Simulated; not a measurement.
Molecule: AlF3, charge 0, multiplicity 3. SMILES of the parent species: [F][Al]([F])[F]
Geometry from a B3LYP-D3(BJ)/def2-TZVP optimisation:
```xyz
4

Al     0.2319     0.2139     0.5373
F     -1.3969    -0.3645    -0.0091
F     -0.3305     0.9820    -1.0054
F      1.3925    -0.9265     0.2384
```
Charge 0, spin multiplicity 3.

Question: Give the harmonic wavenumbers at B3LYP-D3(BJ)/def2-TZVP (finite differences of forces, unscaled).

Answer: 145, 222, 376, 377, 608, 828 cm⁻¹. Zero-point energy 3.7 kcal/mol.

Question: From these and the geometry, give the ideal-gas thermochemistry at 298.15 K and 1 atm (rigid rotor, harmonic oscillator).

Answer: Point group Cs, rotational symmetry number 1. Rotational constants 10.06, 4.748, 3.854 GHz. S(trans) 39.20, S(rot) 24.97, S(vib) 7.41, S(elec, spin only) 2.18, S 73.8 cal/(mol K). H(298) - H(0) 3.67 kcal/mol; G - E(el) -14.7 kcal/mol.
